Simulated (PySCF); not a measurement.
**C2H6S (ethanethiol), step by step**

Aim: a geometry optimisation (HF-D4/CRENBL), then the harmonic vibrations, then a single-point energy (MP2/def2-TZVPP), then the charge distribution (r2SCAN0-D4/6-311++G**) of C2H6S (ethanethiol). The job is set up through a Python script.

The results are computed with PySCF 2.14.0.

## Step 1: Starting point

C2H6S: 9 atoms, total charge 0, spin state singlet. SMILES: `CCS`. The shape comes from a force field and isn't a relaxed structure. This is one conformer, not always the lowest. The run starts from this shape.

Bond lengths: C1–C2 1.452 Å, C2–S3 1.803 Å, C1–H4 1.040 Å, C1–H5 1.136 Å, C1–H6 1.145 Å, C2–H7 1.098 Å, C2–H8 1.137 Å, S3–H9 1.375 Å. Some angles: C1–C2–S3 109.6°, C1–C2–H7 111.0°, C1–C2–H8 111.6°, S3–C2–H7 108.9°, S3–C2–H8 109.8°, C2–C1–H4 113.6°, C2–C1–H5 112.4°, C2–C1–H6 113.8°, C2–S3–H9 98.2°, H7–C2–H8 105.7°.

## Step 2: A structure relaxation at HF-D4/CRENBL (density fitting, core potential) (run 1)

Contents of geometry.xyz:

```xyz
9

C     -0.635600     0.289200    -0.546300
C      0.646700    -0.255500    -0.138500
S      0.464300    -1.126100     1.430100
H     -1.368400    -0.434500    -0.692700
H     -0.574600     0.848200    -1.532800
H     -1.053400     1.075900     0.172900
H      1.035000    -0.954600    -0.890700
H      1.434900     0.557800    -0.037600
H      0.139500    -0.046700     2.218300
```

Contents of input.py:

```python
from pyscf import gto, scf
from pyscf.geomopt.geometric_solver import kernel as optimise

mol = gto.M(
    atom='geometry.xyz',
    ecp={'C': 'crenbl', 'S': 'crenbl'},
    verbose=3,
    charge=0,
    basis='crenbl',
    max_memory=1860,
)

mf = scf.RHF(mol)
mf = mf.density_fit()
mf.disp = 'd4'
converged, mol_eq = optimise(mf, maxsteps=100, convergence_set='GAU_TIGHT')
print('converged:', converged)
print(mol_eq.tostring())

mf.reset(mol_eq)
mol = mol_eq
mf.kernel()
energy = mf.e_tot
print('Final energy', energy)
```

The run is started by

```sh
$ OMP_NUM_THREADS=1 python input.py
```

The log of the run:

```text
convergence_set           GAU_TIGHT
maxiter                   100
----------------------------------------------------------
Custom engine selected.
Bonds will be generated from interatomic distances less than 1.20 times sum of covalent radii
27 internal coordinates being used (instead of 27 Cartesians)
Internal coordinate system (atoms numbered from 1):
Distance 1-2
Distance 1-4
Distance 1-5
Distance 1-6
Distance 2-3
Distance 2-7
Distance 2-8
Distance 3-9
Angle 2-1-4
Angle 2-1-5
Angle 2-1-6
Angle 4-1-5
Angle 4-1-6
Angle 5-1-6
Angle 1-2-3
Angle 1-2-7
Angle 1-2-8
Angle 3-2-7
Angle 3-2-8
Angle 7-2-8
Angle 2-3-9
Dihedral 4-1-2-3
Dihedral 4-1-2-7
Dihedral 4-1-2-8
Dihedral 5-1-2-3
Dihedral 5-1-2-7
Dihedral 5-1-2-8
Dihedral 6-1-2-3
Dihedral 6-1-2-7
Dihedral 6-1-2-8
Dihedral 1-2-3-9
Dihedral 7-2-3-9
Dihedral 8-2-3-9
Translation-X 1-9
Translation-Y 1-9
Translation-Z 1-9
Rotation-A 1-9
Rotation-B 1-9
Rotation-C 1-9
> ===== Optimization Info: ====
> Job type: Energy minimization
> Maximum number of optimization cycles: 100
> Initial / maximum trust radius (Angstrom): 0.100 / 0.300
> Convergence Criteria:
> Will converge when all 5 criteria are reached:
>  |Delta-E| < 1.00e-06
>  RMS-Grad  < 1.00e-05
>  Max-Grad  < 1.50e-05
>  RMS-Disp  < 4.00e-05
>  Max-Disp  < 6.00e-05
> === End Optimization Info ===

Geometry optimization cycle 1
Cartesian coordinates (Angstrom)
 Atom        New coordinates             dX        dY        dZ
   C  -0.635600   0.289200  -0.546300    0.000000  0.000000  0.000000
   C   0.646700  -0.255500  -0.138500    0.000000  0.000000  0.000000
   S   0.464300  -1.126100   1.430100    0.000000  0.000000  0.000000
[... 5 lines of this table left out ...]
   H   0.139500  -0.046700   2.218300    0.000000  0.000000  0.000000

WARN: Mole.unit (angstrom) is changed to Bohr

WARN: Even tempered Gaussians are generated as DF auxbasis for  C S H

converged SCF energy = -24.3870584892239
--------------- DFRHF_Scanner gradients ---------------
         x                y                z
0 C     0.0345365302    -0.0878628312     0.0290817027
1 C    -0.0598098355    -0.0169341013     0.0079528932
2 S    -0.0038598012     0.0085979798    -0.0299345884
[... 5 lines of this table left out ...]
8 H    -0.0028378138     0.0097984979     0.0075645998
----------------------------------------------
cycle 1: E = -24.3870584892  dE = -24.3871  norm(grad) = 0.137431
Step    0 : Gradient = 4.581e-02/9.878e-02 (rms/max) Energy = -24.3870584892
Hessian Eigenvalues: 2.30000e-02 2.30000e-02 5.00000e-02 ... 3.39186e-01 3.80294e-01 4.12547e-01

Geometry optimization cycle 2
Cartesian coordinates (Angstrom)
 Atom        New coordinates             dX        dY        dZ
   C  -0.682681   0.346981  -0.610374   -0.047081  0.057781 -0.064074
   C   0.639813  -0.231222  -0.115892   -0.006887  0.024278  0.022608
   S   0.554641  -1.159893   1.493263    0.090341 -0.033793  0.063163
[... 5 lines of this table left out ...]
   H   0.225252  -0.124000   2.289107    0.085752 -0.077300  0.070807

WARN: Even tempered Gaussians are generated as DF auxbasis for  C S H

converged SCF energy = -24.3999562175386
--------------- DFRHF_Scanner gradients ---------------
         x                y                z
0 C     0.0049106908    -0.0040652594     0.0002046030
1 C    -0.0053754894     0.0003053116     0.0080282859
2 S     0.0027561722    -0.0014487639     0.0016200801
[... 5 lines of this table left out ...]
8 H     0.0006094813    -0.0005230420    -0.0019838520
----------------------------------------------
cycle 2: E = -24.3999562175  dE = -0.0128977  norm(grad) = 0.0150917
Step    1 : Displace = 8.866e-02/1.354e-01 (rms/max) Trust = 1.000e-01 (=) Grad = 5.031e-03/9.667e-03 (rms/max) E (change) = -24.3999562175 (-1.290e-02) Quality = 0.921
Hessian Eigenvalues: 2.29941e-02 2.30004e-02 5.00000e-02 ... 3.39740e-01 3.92363e-01 4.10354e-01

Geometry optimization cycle 3
Cartesian coordinates (Angstrom)
 Atom        New coordinates             dX        dY        dZ
   C  -0.681145   0.350804  -0.603289    0.001536  0.003823  0.007085
   C   0.650144  -0.225188  -0.134516    0.010331  0.006033 -0.018624
   S   0.531366  -1.146062   1.478591   -0.023275  0.013830 -0.014672
[... 5 lines of this table left out ...]
   H   0.196914  -0.117275   2.285602   -0.028338  0.006725 -0.003505

WARN: Even tempered Gaussians are generated as DF auxbasis for  C S H

converged SCF energy = -24.4006194927778
--------------- DFRHF_Scanner gradients ---------------
         x                y                z
0 C     0.0013847418     0.0009402866    -0.0001922872
1 C    -0.0014402139    -0.0001014040     0.0011936217
2 S    -0.0000513945     0.0012681127    -0.0003809466
[... 5 lines of this table left out ...]
8 H     0.0001909509    -0.0006199805     0.0004057369
----------------------------------------------
cycle 3: E = -24.4006194928  dE = -0.000663275  norm(grad) = 0.00395876
Step    2 : Displace = 2.455e-02/3.219e-02 (rms/max) Trust = 1.414e-01 (+) Grad = 1.320e-03/1.873e-03 (rms/max) E (change) = -24.4006194928 (-6.633e-04) Quality = 1.051
Hessian Eigenvalues: 2.28893e-02 2.30000e-02 5.00000e-02 ... 3.40188e-01 3.98764e-01 4.15811e-01

Geometry optimization cycle 4
Cartesian coordinates (Angstrom)
 Atom        New coordinates             dX        dY        dZ
   C  -0.679406   0.351797  -0.601139    0.001739  0.000993  0.002150
   C   0.654540  -0.224740  -0.136781    0.004396  0.000448 -0.002266
   S   0.528019  -1.147755   1.475483   -0.003346 -0.001693 -0.003108
[... 5 lines of this table left out ...]
   H   0.187550  -0.110831   2.270681   -0.009364  0.006444 -0.014921

WARN: Even tempered Gaussians are generated as DF auxbasis for  C S H
[... 1 line left out ...]
converged SCF energy = -24.4006583757862
[... 21 lines left out ...]
WARN: Even tempered Gaussians are generated as DF auxbasis for  C S H
[... 1 line left out ...]
converged SCF energy = -24.4006638378402
[... 21 lines left out ...]
WARN: Even tempered Gaussians are generated as DF auxbasis for  C S H
[... 1 line left out ...]
converged SCF energy = -24.4006658891237
[... 21 lines left out ...]
WARN: Even tempered Gaussians are generated as DF auxbasis for  C S H
[... 1 line left out ...]
converged SCF energy = -24.4006682108344
[... 21 lines left out ...]
WARN: Even tempered Gaussians are generated as DF auxbasis for  C S H
[... 1 line left out ...]
converged SCF energy = -24.4006692904838
[... 21 lines left out ...]
WARN: Even tempered Gaussians are generated as DF auxbasis for  C S H
[... 1 line left out ...]
converged SCF energy = -24.4006696664873
[... 12 lines left out ...]
Geometry optimization cycle 10
Cartesian coordinates (Angstrom)
 Atom        New coordinates             dX        dY        dZ
   C  -0.676887   0.351931  -0.596557   -0.000002  0.000033  0.000008
   C   0.660428  -0.224393  -0.140499    0.000019 -0.000036  0.000118
   S   0.542690  -1.143053   1.477358   -0.000042  0.000038 -0.000119
[... 5 lines of this table left out ...]
   H   0.154372  -0.115574   2.262644    0.000022 -0.000016  0.000008

WARN: Even tempered Gaussians are generated as DF auxbasis for  C S H

converged SCF energy = -24.4006697000288
--------------- DFRHF_Scanner gradients ---------------
         x                y                z
0 C     0.0000157739    -0.0000038937     0.0000075681
1 C    -0.0000170366     0.0000133708    -0.0000154845
2 S     0.0000018998    -0.0000044292     0.0000037444
[... 5 lines of this table left out ...]
8 H    -0.0000010003     0.0000009524    -0.0000008599
----------------------------------------------
cycle 10: E = -24.4006697  dE = -3.35415e-08  norm(grad) = 3.3848e-05
Step    9 : Displace = 7.993e-05/1.317e-04 (rms/max) Trust = 3.000e-01 (=) Grad = 1.128e-05/2.662e-05 (rms/max) E (change) = -24.4006697000 (-3.354e-08) Quality = 1.130
Hessian Eigenvalues: 3.10276e-03 2.28817e-02 4.99388e-02 ... 3.39829e-01 4.07104e-01 4.12387e-01

Geometry optimization cycle 11
Cartesian coordinates (Angstrom)
 Atom        New coordinates             dX        dY        dZ
   C  -0.676903   0.351931  -0.596592   -0.000017 -0.000000 -0.000035
   C   0.660410  -0.224403  -0.140466   -0.000018 -0.000011  0.000033
   S   0.542608  -1.143075   1.477354   -0.000083 -0.000022 -0.000004
[... 5 lines of this table left out ...]
   H   0.154550  -0.115555   2.262714    0.000178  0.000019  0.000070

WARN: Even tempered Gaussians are generated as DF auxbasis for  C S H

converged SCF energy = -24.4006697014256
--------------- DFRHF_Scanner gradients ---------------
         x                y                z
0 C     0.0000040638     0.0000003399     0.0000004698
1 C    -0.0000038153     0.0000019012    -0.0000011878
2 S    -0.0000008079    -0.0000007879     0.0000005709
[... 5 lines of this table left out ...]
8 H     0.0000012336     0.0000004391     0.0000004067
----------------------------------------------
cycle 11: E = -24.4006697014  dE = -1.39677e-09  norm(grad) = 6.59117e-06
Step   10 : Displace = 8.136e-05/1.912e-04 (rms/max) Trust = 3.000e-01 (=) Grad = 2.197e-06/4.425e-06 (rms/max) E (change) = -24.4006697014 (-1.397e-09) Quality = 1.176
Hessian Eigenvalues: 5.11114e-03 2.10861e-02 4.78009e-02 ... 3.40073e-01 3.80709e-01 4.07329e-01

Geometry optimization cycle 12
Cartesian coordinates (Angstrom)
 Atom        New coordinates             dX        dY        dZ
   C  -0.676894   0.351929  -0.596572    0.000009 -0.000002  0.000020
   C   0.660442  -0.224401  -0.140468    0.000032  0.000002 -0.000002
   S   0.542675  -1.143050   1.477355    0.000067  0.000024  0.000001
[... 5 lines of this table left out ...]
   H   0.154380  -0.115583   2.262664   -0.000170 -0.000028 -0.000049

WARN: Even tempered Gaussians are generated as DF auxbasis for  C S H

converged SCF energy = -24.4006697011814
--------------- DFRHF_Scanner gradients ---------------
         x                y                z
0 C    -0.0000020990     0.0000013691    -0.0000017880
1 C     0.0000035223    -0.0000031932     0.0000050224
2 S     0.0000017109     0.0000020940    -0.0000009043
[... 5 lines of this table left out ...]
8 H    -0.0000021350    -0.0000006913    -0.0000001833
----------------------------------------------
cycle 12: E = -24.4006697012  dE = 2.44242e-10  norm(grad) = 8.89177e-06
Step   11 : Displace = 7.462e-05/1.729e-04 (rms/max) Trust = 3.000e-01 (=) Grad = 2.964e-06/6.916e-06 (rms/max) E (change) = -24.4006697012 (+2.442e-10) Quality = -0.589
Hessian Eigenvalues: 1.24436e-02 1.94925e-02 4.97246e-02 ... 3.39485e-01 3.79249e-01 4.07186e-01

Geometry optimization cycle 13
Cartesian coordinates (Angstrom)
 Atom        New coordinates             dX        dY        dZ
   C  -0.676901   0.351928  -0.596581   -0.000007 -0.000000 -0.000009
   C   0.660426  -0.224400  -0.140467   -0.000015  0.000001  0.000001
   S   0.542642  -1.143066   1.477353   -0.000033 -0.000016 -0.000003
[... 5 lines of this table left out ...]
   H   0.154466  -0.115574   2.262688    0.000086  0.000009  0.000024

WARN: Even tempered Gaussians are generated as DF auxbasis for  C S H

converged SCF energy = -24.4006697014801
--------------- DFRHF_Scanner gradients ---------------
         x                y                z
0 C    -0.0000002152     0.0000002134    -0.0000000295
1 C     0.0000002102    -0.0000004419     0.0000005326
2 S     0.0000001001     0.0000004351    -0.0000002393
[... 5 lines of this table left out ...]
8 H     0.0000000284     0.0000000317    -0.0000000096
----------------------------------------------
cycle 13: E = -24.4006697015  dE = -2.98787e-10  norm(grad) = 1.48261e-06
Step   12 : Displace = 3.758e-05/8.778e-05 (rms/max) Trust = 3.731e-05 (-) Grad = 4.942e-07/7.233e-07 (rms/max) E (change) = -24.4006697015 (-2.988e-10) Quality = 0.743
Hessian Eigenvalues: 1.29633e-02 2.14005e-02 4.92841e-02 ... 3.39477e-01 3.78416e-01 4.07323e-01

Geometry optimization cycle 14
Cartesian coordinates (Angstrom)
 Atom        New coordinates             dX        dY        dZ
   C  -0.676901   0.351926  -0.596584   -0.000000 -0.000002 -0.000003
   C   0.660427  -0.224397  -0.140466    0.000000  0.000003  0.000002
   S   0.542639  -1.143068   1.477352   -0.000003 -0.000002 -0.000001
[... 5 lines of this table left out ...]
   H   0.154466  -0.115578   2.262691   -0.000000 -0.000004  0.000003

WARN: Even tempered Gaussians are generated as DF auxbasis for  C S H

converged SCF energy = -24.4006697015343
--------------- DFRHF_Scanner gradients ---------------
         x                y                z
0 C    -0.0000004068     0.0000001570    -0.0000000778
1 C     0.0000005863    -0.0000000347     0.0000003551
2 S     0.0000004196     0.0000003753     0.0000000698
[... 5 lines of this table left out ...]
8 H    -0.0000004159    -0.0000001264    -0.0000000995
----------------------------------------------
cycle 14: E = -24.4006697015  dE = -5.41789e-11  norm(grad) = 1.43559e-06
Step   13 : Displace = 7.696e-06/1.193e-05 (rms/max) Trust = 3.731e-05 (=) Grad = 4.785e-07/6.863e-07 (rms/max) E (change) = -24.4006697015 (-5.418e-11) Quality = 2.200
Hessian Eigenvalues: 1.29633e-02 2.14005e-02 4.92841e-02 ... 3.39477e-01 3.78416e-01 4.07323e-01
Converged! =D

converged: True
C          -0.67690148        0.35192648       -0.59658397
C           0.66042678       -0.22439704       -0.14046571
S           0.54263876       -1.14306847        1.47735169
[... 5 lines of this table left out ...]
H           0.15446574       -0.11557805        2.26269107

WARN: Even tempered Gaussians are generated as DF auxbasis for  C S H

converged SCF energy = -24.4006697015326
Final energy -24.40066970153263
```

It took 14 s on 1 thread of Intel Xeon Platinum 8488C (Sapphire Rapids), shared host; peak memory 0.18 GiB.

Steps, from the record of the run:

```
step  energy from the first frame kept (eV)  largest force (eV/Å)
   0                                 0.0000                5.0797
   1                                -0.3510                0.4971
   2                                -0.3690                0.0963
   3                                -0.3701                0.0597
   4                                -0.3702                0.0187
   5                                -0.3703                0.0156
   6                                -0.3703                0.0250
   7                                -0.3704                0.0209
   8                                -0.3704                0.0075
   9                                -0.3704                0.0014
  10                                -0.3704                0.0002
  11                                -0.3704                0.0004
  12                                -0.3704                0.0000
  13                                -0.3704                0.0000
```

After the run. Bond lengths: C1–C2 1.526 Å, C2–S3 1.864 Å, C1–H4 1.087 Å, C1–H5 1.090 Å, C1–H6 1.089 Å, C2–H7 1.083 Å, C2–H8 1.083 Å, S3–H9 1.350 Å. Some angles: C1–C2–S3 113.0°, C1–C2–H7 111.4°, C1–C2–H8 111.7°, S3–C2–H7 104.2°, S3–C2–H8 108.2°, C2–C1–H4 110.9°, C2–C1–H5 110.2°, C2–C1–H6 111.1°, C2–S3–H9 98.5°, H7–C2–H8 108.0°.

[end of part 1 of 3]
